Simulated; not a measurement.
in.yaml

```yaml
crystal:
  periodic: [false, false, false]
  atoms:
    - {symbol: Si, position_ang: [0.000000, -0.035961, 1.165412]}
    - {symbol: Al, position_ang: [0.000000, -0.011793, -1.224879]}
    - {symbol: H, position_ang: [0.000000, 1.317723, 0.315431]}
basis:
  gaussian: {orbitals: 6-31G}
magnetization: {spin_polarized: false, initial_magnetization: 2}
hamiltonian: {xc: {name: r2SCAN}}
correlation: {method: ccsdt, electrons: outside_noble_gas}
```

```sh
$ dft run in.yaml --threads 1 --pin off --events-out ev --progress --plain --max-ram 2393MiB
```

Log:

```
566 factors; integrals over basis functions are off by at most 1.2e-7 eV
mean field evaluation 1: about -14484.2313 eV, gradient 9.7e0 eV
mean field evaluation 2: about -14484.2275 eV, gradient 9.7e0 eV
mean field evaluation 4: about -14484.9799 eV, gradient 1.8e0 eV
mean field evaluation 8: about -14485.0040 eV, gradient 2.4e-2 eV
mean field evaluation 16: about -14485.0040 eV, gradient 8.9e-6 eV
mean field -14485.00403954 eV, -532.3140801648 hartree, gradient 8.9e-6 eV, S^2 2.000000; 0 other end points of the search recorded, 0 dependent functions left out
mean field evaluation 32: about -14455.9319 eV, gradient 4.1e0 eV
10 core orbitals not correlated: weight in the atoms' cores, before any rotation towards them, 1.000 or more for the frozen orbitals, at most 0.000 for the correlated occupied ones
reference -14456.63261677 eV, -531.2714496089 hartree; 5, 3 occupied and 13, 15 virtual orbitals, 566 factors
second order -2.11180813 eV of doubles, -0.20582578 eV of singles
cycle   1  -2.61610417 eV  change   -3.0e-1 eV  update   8.3e-2
cycle   2  -2.83283010 eV  change   -2.2e-1 eV  update   3.9e-2
cycle   3  -2.93946090 eV  change   -1.1e-1 eV  update   2.0e-2
cycle   4  -2.93902323 eV  change    4.4e-4 eV  update   7.0e-3
cycle   5  -2.94338094 eV  change   -4.4e-3 eV  update   3.6e-3
cycle   6  -2.94365203 eV  change   -2.7e-4 eV  update   1.6e-3
cycle   7  -2.94332347 eV  change    3.3e-4 eV  update   6.9e-4
cycle   8  -2.94337252 eV  change   -4.9e-5 eV  update   3.6e-4
cycle   9  -2.94346526 eV  change   -9.3e-5 eV  update   1.4e-4
cycle  10  -2.94339679 eV  change    6.8e-5 eV  update   6.2e-5
cycle  11  -2.94340900 eV  change   -1.2e-5 eV  update   3.1e-5
cycle  12  -2.94340842 eV  change    5.7e-7 eV  update   1.6e-5
cycle  13  -2.94341848 eV  change   -1.0e-5 eV  update   7.7e-6
cycle  14  -2.94342171 eV  change   -3.2e-6 eV  update   4.0e-6
cycle  15  -2.94341963 eV  change    2.1e-6 eV  update   1.9e-6
cycle  16  -2.94341846 eV  change    1.2e-6 eV  update   7.8e-7
cycle  17  -2.94341813 eV  change    3.4e-7 eV  update   3.5e-7
Total energy: -14459.57603490 eV, -531.3796182300 hartree
```

Ran on 1 thread of Intel Xeon Platinum 8488C, shared host: 2.8 s wall, 0.14 GiB peak host memory.
